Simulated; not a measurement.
Rock-salt SrSe was calculated with Hartree–Fock (PAW).

Run with plane-wave cutoff 460 eV, 8×8×8 k mesh, Fermi–Dirac smearing 0.01 eV, scalar-relativistic PAW data made under PBE.

Cell (relaxed at this level):

SrSe is taken in the cubic space group Fm-3m (No. 225), the rock salt structure, Pearson symbol cF8. Cell: a = b = c = 6.473 Å, α = β = γ = 90.00°. Sr on 4a is coordinated by 6 Se at 3.236 Å (octahedral). Se on 4b is coordinated by 6 Sr at 3.236 Å (octahedral). (Neighbours: up to the widest gap in distance over summed covalent radii, below 1.35, at either atom; cation-cation and far metal-metal contacts left out.)
(The calculation used a cell of 2 atoms; values per cell refer to that cell.)

Problem. Give the computed bulk modulus B0, band gap, smallest direct gap on the k points sampled and pressure derivative B′ of the bulk modulus.

Solution. 
- bulk modulus B0: 39.3 GPa
- band gap: 9.05 eV (on the SCF k mesh)
- smallest direct gap on the k points sampled: 9.44 eV
- pressure derivative B′ of the bulk modulus: 4.2

Note: the cell is over a tenth larger than the published one (another phase or state, or a fault of the published cell, is possible).

Spin–orbit coupling is not included.

Static lattice: no zero-point or thermal effects.

It cost about 16 core-minutes (a rough figure) of CPU time.
